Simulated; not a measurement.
Nudged elastic band run: C3H4N, charge -1

Input file:

```yaml
crystal:
  periodic: [false, false, false]
  atoms:
    - { symbol: C, position_ang: [1.21675, 1.206643, 0.569322] }
    - { symbol: C, position_ang: [0.806143, 0.055563, -0.02581] }
    - { symbol: "N", position_ang: [-0.177415, -0.423313, -0.683678] }
    - { symbol: C, position_ang: [-1.250547, -1.173579, -0.540273] }
    - { symbol: H, position_ang: [2.231315, 1.312718, 1.00251] }
    - { symbol: H, position_ang: [0.564089, 2.108991, 0.669087] }
    - { symbol: H, position_ang: [-1.805014, -1.51429, -1.437933] }
    - { symbol: H, position_ang: [-1.585321, -1.572721, 0.446775] }
total_charge: -1
basis:
  gaussian: { orbitals: def2-SVP }
hamiltonian:
  xc: pbe
neb:
  order_check: false
  images: 5
  f_tol: 0.2
  max_iterations: 60
  final_atoms:
    - { symbol: C, position_ang: [1.21573064, 1.20504676, 0.56869141] }
    - { symbol: C, position_ang: [0.80938623, 0.05300044, -0.02755067] }
    - { symbol: "N", position_ang: [-0.17535855, -0.42414577, -0.68618674] }
    - { symbol: C, position_ang: [-1.2494527, -1.17180859, -0.53975645] }
    - { symbol: H, position_ang: [2.23031794, 1.3144487, 1.00146329] }
    - { symbol: H, position_ang: [0.5594932, 2.10480985, 0.66998698] }
    - { symbol: H, position_ang: [-1.58258828, -1.56895605, 0.44877482] }
    - { symbol: H, position_ang: [-1.80752846, -1.51238334, -1.43542265] }
  initial_path:
    images:
      - { positions_ang: [[1.21675, 1.206643, 0.569322], [0.806143, 0.055563, -0.02581], [-0.177415, -0.423313, -0.683678], [-1.250547, -1.173579, -0.540273], [2.231315, 1.312718, 1.00251], [0.564089, 2.108991, 0.669087], [-1.805014, -1.51429, -1.437933], [-1.585321, -1.572721, 0.446775]] }
      - { positions_ang: [[1.21868227, 1.19100047, 0.56684778], [0.73170793, 0.13112014, -0.08055008], [-0.27818134, -0.32294996, -0.69196654], [-1.2633709, -1.16366002, -0.56104376], [2.25643632, 1.29770979, 0.83973329], [0.62244775, 2.01580078, 0.87587084], [-1.50771025, -1.7147906, -1.26427276], [-1.78001178, -1.43421861, 0.31538123]] }
      - { positions_ang: [[1.22061453, 1.17535794, 0.56437356], [0.65727287, 0.20667729, -0.13529015], [-0.37894768, -0.22258691, -0.70025507], [-1.2761948, -1.15374103, -0.58181453], [2.28155765, 1.28270157, 0.67695657], [0.6808065, 1.92261056, 1.08265467], [-1.21040649, -1.9152912, -1.09061252], [-1.97470257, -1.29571621, 0.18398747]] }
      - { positions_ang: [[1.2225468, 1.15971541, 0.56189934], [0.5828378, 0.28223443, -0.19003023], [-0.47971402, -0.12222387, -0.70854361], [-1.2890187, -1.14382205, -0.60258529], [2.30667897, 1.26769336, 0.51417986], [0.73916524, 1.82942034, 1.28943851], [-0.91310274, -2.1157918, -0.91695229], [-2.16939335, -1.15721382, 0.0525937]] }
      - { positions_ang: [[1.22027474, 1.17482586, 0.56416336], [0.65835395, 0.2058231, -0.13587037], [-0.3782622, -0.2228645, -0.70109132], [-1.27583003, -1.1531509, -0.58164234], [2.28122529, 1.28327847, 0.67660767], [0.67927456, 1.92121684, 1.08295467], [-1.13626458, -1.93351321, -0.46170992], [-2.04877172, -1.27560366, -0.44341175]] }
      - { positions_ang: [[1.21800269, 1.18993631, 0.56642739], [0.73387009, 0.12941177, -0.08171052], [-0.27681037, -0.32350514, -0.69363903], [-1.26264137, -1.16247974, -0.56069939], [2.25577161, 1.29886359, 0.83903548], [0.61938388, 2.01301334, 0.87647082], [-1.35942643, -1.75123463, -0.00646755], [-1.92815009, -1.3939935, -0.9394172]] }
      - { positions_ang: [[1.21573064, 1.20504676, 0.56869141], [0.80938623, 0.05300044, -0.02755067], [-0.17535855, -0.42414577, -0.68618674], [-1.2494527, -1.17180859, -0.53975645], [2.23031794, 1.3144487, 1.00146329], [0.5594932, 2.10480985, 0.66998698], [-1.58258828, -1.56895605, 0.44877482], [-1.80752846, -1.51238334, -1.43542265]] }
```

Run as:

```bash
$ dft run input.yaml --threads 1 --pin off --max-ram 2048MiB --backend cpu --events-out ev --progress --plain --runs-dir out
```

Output, in part (warnings, iteration lines, the closing report on the highest movable image, with atoms numbered from 0):

```
NEB end point (image 0): max|allowed force component| = 1.140e-2 eV/Å (the criterion of neb.relax_end_points is 4.000e-2)
NEB end point (image 6): max|allowed force component| = 1.352e-2 eV/Å (the criterion of neb.relax_end_points is 4.000e-2)
NEB iter   1: max|band force component| = 2.608e1 eV/Å  barrier→ = 8.3337 eV  barrier← = 8.3337 eV  Δτ_max = 0.1920 Å  (272 SCF iters)
NEB iter   2: max|band force component| = 6.922e0 eV/Å  barrier→ = 3.1146 eV  barrier← = 3.1147 eV  Δτ_max = 0.2000 Å  (183 SCF iters)
NEB iter   3: max|band force component| = 3.857e0 eV/Å  barrier→ = 1.4811 eV  barrier← = 1.4812 eV  Δτ_max = 0.1951 Å  (173 SCF iters)
NEB iter   4: max|band force component| = 2.282e0 eV/Å  barrier→ = 1.6914 eV  barrier← = 1.6914 eV  Δτ_max = 0.1898 Å  (167 SCF iters)
NEB iter   5: max|band force component| = 1.297e0 eV/Å  barrier→ = 1.3851 eV  barrier← = 1.3851 eV  Δτ_max = 0.1670 Å  (177 SCF iters)
NEB iter   6: max|band force component| = 1.699e0 eV/Å  barrier→ = 1.3014 eV  barrier← = 1.3014 eV  Δτ_max = 0.0660 Å  (165 SCF iters)
NEB iter   7: max|band force component| = 1.260e0 eV/Å  barrier→ = 1.1950 eV  barrier← = 1.1950 eV  Δτ_max = 0.0841 Å  (160 SCF iters)
NEB iter   8: max|band force component| = 1.022e0 eV/Å  barrier→ = 1.0947 eV  barrier← = 1.0947 eV  Δτ_max = 0.0830 Å  (159 SCF iters)
NEB iter   9: max|band force component| = 1.034e0 eV/Å  barrier→ = 1.0320 eV  barrier← = 1.0320 eV  Δτ_max = 0.0838 Å  (156 SCF iters)
NEB iter  10: max|band force component| = 8.892e-1 eV/Å  barrier→ = 1.0129 eV  barrier← = 1.0129 eV  Δτ_max = 0.0837 Å  (154 SCF iters)
NEB iter  11: max|band force component| = 7.428e-1 eV/Å  barrier→ = 0.9704 eV  barrier← = 0.9704 eV  Δτ_max = 0.0830 Å  (152 SCF iters)
NEB iter  12: max|band force component| = 6.374e-1 eV/Å  barrier→ = 0.9718 eV  barrier← = 0.9718 eV  Δτ_max = 0.0828 Å  (154 SCF iters)
NEB iter  13: max|band force component| = 5.208e-1 eV/Å  barrier→ = 0.9735 eV  barrier← = 0.9735 eV  Δτ_max = 0.0821 Å  (149 SCF iters)
NEB iter  14: max|band force component| = 3.899e-1 eV/Å  barrier→ = 0.9559 eV  barrier← = 0.9559 eV  CI = image 3  Δτ_max = 0.0824 Å  (151 SCF iters)
NEB iter  15: max|band force component| = 3.781e-1 eV/Å  barrier→ = 0.8689 eV  barrier← = 0.8689 eV  CI = image 3  Δτ_max = 0.0411 Å  (151 SCF iters)
NEB iter  16: max|band force component| = 5.193e-1 eV/Å  barrier→ = 0.8302 eV  barrier← = 0.8302 eV  CI = image 3  Δτ_max = 0.0409 Å  (153 SCF iters)
NEB iter  17: max|band force component| = 4.234e-1 eV/Å  barrier→ = 0.8517 eV  barrier← = 0.8518 eV  CI = image 4  Δτ_max = 0.0413 Å  (153 SCF iters)
NEB iter  18: max|band force component| = 3.522e-1 eV/Å  barrier→ = 0.8528 eV  barrier← = 0.8528 eV  CI = image 4  Δτ_max = 0.0206 Å  (152 SCF iters)
NEB iter  19: max|band force component| = 3.276e-1 eV/Å  barrier→ = 0.8762 eV  barrier← = 0.8762 eV  CI = image 4  Δτ_max = 0.0206 Å  (155 SCF iters)
NEB iter  20: max|band force component| = 2.940e-1 eV/Å  barrier→ = 0.8981 eV  barrier← = 0.8981 eV  CI = image 4  Δτ_max = 0.0204 Å  (156 SCF iters)
NEB iter  21: max|band force component| = 2.634e-1 eV/Å  barrier→ = 0.9179 eV  barrier← = 0.9179 eV  CI = image 4  Δτ_max = 0.0407 Å  (157 SCF iters)
NEB iter  22: max|band force component| = 2.042e-1 eV/Å  barrier→ = 0.9516 eV  barrier← = 0.9516 eV  CI = image 4  Δτ_max = 0.0413 Å  (156 SCF iters)
NEB iter  23: max|band force component| = 2.789e-1 eV/Å  barrier→ = 0.9781 eV  barrier← = 0.9781 eV  CI = image 4  Δτ_max = 0.0204 Å  (145 SCF iters)
NEB iter  24: max|band force component| = 2.312e-1 eV/Å  barrier→ = 0.9875 eV  barrier← = 0.9875 eV  CI = image 4  Δτ_max = 0.0204 Å  (157 SCF iters)
NEB iter  25: max|band force component| = 2.279e-1 eV/Å  barrier→ = 0.9943 eV  barrier← = 0.9943 eV  CI = image 4  Δτ_max = 0.0407 Å  (157 SCF iters)
NEB iter  26: max|band force component| = 2.105e-1 eV/Å  barrier→ = 1.0005 eV  barrier← = 1.0005 eV  CI = image 4  Δτ_max = 0.0409 Å  (155 SCF iters)
NEB iter  27: max|band force component| = 1.992e-1 eV/Å  barrier→ = 0.9991 eV  barrier← = 0.9991 eV  CI = image 4  Δτ_max = 0.0000 Å  (288 SCF iters)
Total energy: -4653.48781128 eV, -171.0125228173 hartree
Atom 0 at     1.315251     1.432560     0.397824 Å, force    -0.021779    -0.076146     0.005171 eV/Å
Atom 1 at     0.396715     0.424185     0.093116 Å, force     0.087073     0.032573    -0.015757 eV/Å
Atom 2 at    -0.379150    -0.418110    -0.242118 Å, force    -0.128214    -0.034961    -0.042739 eV/Å
Atom 3 at    -1.285172    -1.268994    -0.953839 Å, force     0.058419     0.094429     0.075708 eV/Å
Atom 4 at     2.292324     1.063117     0.770745 Å, force    -0.021769     0.012265    -0.012214 eV/Å
Atom 5 at     0.904610     2.245100     1.028924 Å, force    -0.000779     0.015548     0.007223 eV/Å
Atom 6 at    -0.977932    -2.317595    -0.684952 Å, force     0.020006    -0.031145     0.002473 eV/Å
Atom 7 at    -2.266646    -1.160250    -0.409699 Å, force     0.007043    -0.012563    -0.019864 eV/Å
Dipole moment:     0.133901     0.013356     0.592144 e Å
```

The forces met the threshold. The threshold of 0.2 eV/Å is loose, so the images may lie well off the minimum-energy path. Another band between the same ends (5 images) ends at a top of the same energy, where a vibrational analysis finds 1 clearly imaginary mode. Limits of this set-up: an anion without diffuse functions, the dipole of an ion depends on the origin.

Final band (atoms are numbered from 1 in the order of the input):

```csv
image,path coordinate (Å),energy (kJ/mol),angle C2–N3–C4 (°)
0,0.00,0.0,142
1,0.64,4.8,154
2,1.28,16.1,170
3,1.93,64.3,174
4,2.57,96.4,166
5,3.62,29.8,171
6,4.67,0.0,142
```

Run time: 3 min on 1 thread of Arm Neoverse V2, with other jobs on the host, peak memory 0.16 GiB.
